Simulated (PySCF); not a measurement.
# CCSD(T)/STO-3G run of AlH3O (AlH2(OH))

What is the energy change on altering one bond length of AlH3O (AlH2(OH)) at CCSD(T)/STO-3G? Input form: a Python script.

The calculation is run with PySCF 2.14.0.

14 further runs of the same task are left out: 2 that didn't finish, 12 set aside as unsound or not needed.

### 1 Starting point

AlH3O has 5 atoms, charge 0, and is taken as a singlet. SMILES: `[H][Al]([H])[OH]`. Geometry: a GFN2-xTB relaxation, a rough one for these elements and not checked as a minimum.

Bond lengths: Al1–O4 1.636 Å, Al1–H2 1.532 Å, Al1–H3 1.531 Å, O4–H5 0.949 Å. Angles: Al1–O4–H5 179.6°, H2–Al1–O4 120.0°, H3–Al1–O4 120.0°, H2–Al1–H3 120.0°.

### 2 The energy at CCSD(T)/STO-3G

run.py

```python
from pyscf import gto, scf, cc

mol = gto.M(
    atom='''
Al     0.513571     0.852493    -0.206490
H      3.399580     0.788450    -0.418348
H     -0.908996     3.342944    -0.589236
O     -1.049648    -1.738605     0.428325
H     -1.954506    -3.245283     0.785748
''',
    basis='sto-3g',
    verbose=3,
    max_memory=1860,
    unit='bohr',
)

mf = scf.RHF(mol)
mf.conv_tol = 1e-10
mf.kernel()
if not mf.converged:
    mf = mf.newton().run(mf.mo_coeff, mf.mo_occ)

mycc = cc.CCSD(mf, frozen=6)
mycc.kernel()
e_t = mycc.ccsd_t()
energy = mycc.e_tot + e_t
print('E(%s) = %.9f' % ('CCSD(T)', energy))
```

Command:

```bash
$ OMP_NUM_THREADS=1 python run.py
```

The log of the run:

```text
converged SCF energy = -314.583250937174
E(CCSD) = -314.6634226016142  E_corr = -0.0801716644403328
CCSD(T) correction = -0.00266984074282009
E(CCSD(T)) = -314.666092442
```

Wall time 0.7 s (1 thread of Arm Neoverse V1, shared host); peak memory 0.1 GiB.

### 3 The distorted shape at the same level

calc.py

```python
from pyscf import gto, cc

mol = gto.M(
    atom='''
Al     3.074155    -3.630256     0.482441
H      5.960164    -3.694299     0.270584
H     -0.908996     3.342944    -0.589236
O      1.510936    -6.221354     1.117257
H      0.606079    -7.728033     1.474680
''',
    max_memory=1860,
    basis='sto-3g',
    unit='bohr',
    verbose=3,
)

myscf = mol.RHF()
myscf.conv_tol = 1e-10
myscf.kernel()
if not myscf.converged:
    myscf = myscf.newton().run(myscf.mo_coeff, myscf.mo_occ)

mycc = cc.CCSD(myscf, frozen=6)
mycc.kernel()
e_t = mycc.ccsd_t()
energy = mycc.e_tot + e_t
print('E(%s) = %.9f' % ('CCSD(T)', energy))
```

Command:

```bash
$ OMP_NUM_THREADS=1 python calc.py
```

The log of the run:

```text
converged SCF energy = -314.203369745939
E(CCSD) = -314.4664187300261  E_corr = -0.2630489840871527
CCSD(T) correction = -0.0203849364124561
E(CCSD(T)) = -314.486803666
```

Wall time 0.88 s (1 thread of Arm Neoverse V1, shared host); peak memory 0.12 GiB.

### 4 What came out

At CCSD(T)/STO-3G, 6 core orbitals frozen:

| quantity | value |
| --- | --- |
| first shape: total energy | -314.66609 Eh |
| first shape: dipole moment (Hartree–Fock density) | 0.69 D |
| first shape: HOMO energy (Hartree–Fock orbitals) | -7.65 eV |
| first shape: LUMO energy (Hartree–Fock orbitals) | 10.01 eV |
| first shape: HOMO–LUMO gap (Hartree–Fock orbitals) | 17.66 eV |
| first shape: correlation energy (6 core orbitals frozen) | -82.8 mEh |
| first shape: (T) correction | -2.67 mEh |
| first shape: T1 diagnostic | 0.018 |
| distorted shape: total energy | -314.48680 Eh |
| distorted shape: dipole moment (Hartree–Fock density) | 6.02 D |
| distorted shape: HOMO energy (Hartree–Fock orbitals) | -1.09 eV |
| distorted shape: LUMO energy (Hartree–Fock orbitals) | 2.76 eV |
| distorted shape: HOMO–LUMO gap (Hartree–Fock orbitals) | 3.85 eV |
| distorted shape: correlation energy (6 core orbitals frozen) | -283.4 mEh |
| distorted shape: (T) correction | -20.38 mEh |
| distorted shape: T1 diagnostic | 0.103 |
| energy change with the Al1–H3 bond stretched from 1.531 to 4.287 Å | 4.879 eV |

**Reading.** With the Al1–H3 bond stretched from 1.531 to 4.287 Å the energy rises by 4.88 eV (113 kcal/mol). The first shape isn't relaxed at this level, so the change isn't measured from a minimum. The minimal basis adds a large error of its own. The triples (first shape) make up 3.2 % of the correlation energy. The T1 diagnostic (distorted shape) of 0.103 is above the customary mark for such species, so a single reference may not serve. Mulliken charges (distorted shape) of the mean-field density run from -0.59 on O4 to +0.97 on Al1; they depend strongly on the basis. The triples (distorted shape) make up 7.2 % of the correlation energy.
